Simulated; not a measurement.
C2H6S, triplet, at the geometry of the source list (a higher spin typed on purpose: for a closed-shell molecule this is an excited state); CCSD(T)/6-31G* in the program.

Here is a job for the program.
Input:
```yaml
crystal:
  periodic: [false, false, false]
  atoms:
    - {symbol: C, position_ang: [-0.79640000, 0.53010000, 0.05840000]}
    - {symbol: C, position_ang: [0.09700000, -0.67710000, -0.14880000]}
    - {symbol: S, position_ang: [1.71710000, -0.49070000, 0.67610000]}
    - {symbol: H, position_ang: [-1.76070000, 0.36040000, -0.41580000]}
    - {symbol: H, position_ang: [-0.34760000, 1.42080000, -0.37700000]}
    - {symbol: H, position_ang: [-0.95460000, 0.70670000, 1.11970000]}
    - {symbol: H, position_ang: [-0.33710000, -1.56940000, 0.30160000]}
    - {symbol: H, position_ang: [0.27990000, -0.86670000, -1.20670000]}
    - {symbol: H, position_ang: [2.10240000, 0.58600000, -0.00740000]}
basis:
  gaussian:
    orbitals: 6-31G*
magnetization: {spin_polarized: true, initial_magnetization: 2}
correlation: {method: ccsd_t, electrons: outside_noble_gas}
accuracy: high
```

What does the program print? Leave out banner, timings and long lists.


```
Functional definition: HF
1420 factors; integrals over basis functions are off by at most 3.8e-9 eV
mean field evaluation 1: about -12965.0624 eV, gradient 1.7e1 eV
mean field evaluation 2: about -12965.0715 eV, gradient 1.7e1 eV
mean field evaluation 4: about -12967.1984 eV, gradient 2.7e0 eV
mean field evaluation 8: about -12967.3275 eV, gradient 2.9e-1 eV
mean field evaluation 16: about -12967.3468 eV, gradient 6.1e-7 eV
mean field evaluation 32: about -12967.3468 eV, gradient 1.2e-2 eV
mean field evaluation 64: about -12967.3438 eV, gradient 5.3e-1 eV
mean field evaluation 96: about -12965.3211 eV, gradient 1.4e-4 eV
mean field evaluation 128: about -12965.0230 eV, gradient 3.2e0 eV
mean field -12967.34680657 eV, -476.5412055580 hartree, gradient 2.0e-8 eV, S^2 2.016810; 6 other end points of the search recorded, 0 dependent functions left out
determinant -12967.34680657 eV, -476.5412055580 hartree, with singles and doubles -12978.68344199 eV, -476.9578192256 hartree
determinant -12966.08155647 eV, -476.4947084745 hartree, with singles and doubles -12977.48927768 eV, -476.9139344964 hartree
determinant -12965.32107200 eV, -476.4667611857 hartree, with singles and doubles -12976.67672977 eV, -476.8840739115 hartree
7 core orbitals not correlated
reference -12967.34680657 eV, -476.5412055580 hartree; 11, 9 occupied and 43, 45 virtual orbitals, 1420 factors
second order -10.06864466 eV of doubles, -0.00000000 eV of singles
cycle   1  -11.33649555 eV  change    1.4e-4 eV  update   2.4e-3
cycle   2  -11.33734080 eV  change   -8.5e-4 eV  update   2.1e-3
cycle   3  -11.33643442 eV  change    9.1e-4 eV  update   1.3e-3
cycle   4  -11.33650508 eV  change   -7.1e-5 eV  update   6.2e-4
cycle   5  -11.33737264 eV  change   -8.7e-4 eV  update   2.5e-4
cycle   6  -11.33754730 eV  change   -1.7e-4 eV  update   1.4e-4
cycle   7  -11.33726891 eV  change    2.8e-4 eV  update   5.1e-5
cycle   8  -11.33723491 eV  change    3.4e-5 eV  update   1.6e-5
cycle   9  -11.33724555 eV  change   -1.1e-5 eV  update   7.5e-6
cycle  10  -11.33724907 eV  change   -3.5e-6 eV  update   3.8e-6
cycle  11  -11.33724931 eV  change   -2.4e-7 eV  update   2.6e-6
cycle  12  -11.33724719 eV  change    2.1e-6 eV  update   1.6e-6
cycle  13  -11.33724748 eV  change   -3.0e-7 eV  update   9.0e-7
cycle  14  -11.33724775 eV  change   -2.7e-7 eV  update   4.4e-7
cycle  15  -11.33724791 eV  change   -1.6e-7 eV  update   2.4e-7
cycle  16  -11.33724787 eV  change    4.8e-8 eV  update   1.3e-7
cycle  17  -11.33724782 eV  change    4.6e-8 eV  update   7.0e-8
cycle  18  -11.33724778 eV  change    3.8e-8 eV  update   4.5e-8
cycle  19  -11.33724777 eV  change    1.4e-8 eV  update   3.2e-8
cycle  20  -11.33724756 eV  change    2.0e-7 eV  update   1.1e-7
cycle  21  -11.33724756 eV  change    4.5e-9 eV  update   3.2e-8
cycle  22  -11.33724755 eV  change    8.8e-9 eV  update   1.2e-8
cycle  23  -11.33724755 eV  change   -1.8e-9 eV  update   6.0e-9
cycle  24  -11.33724755 eV  change  -2.3e-10 eV  update   2.7e-9
cycle  25  -11.33724755 eV  change  -3.5e-10 eV  update   1.5e-9
perturbative correction -0.32108132 eV, -0.0117995210 hartree
Total energy: -12979.00513545 eV, -476.9696412419 hartree
```
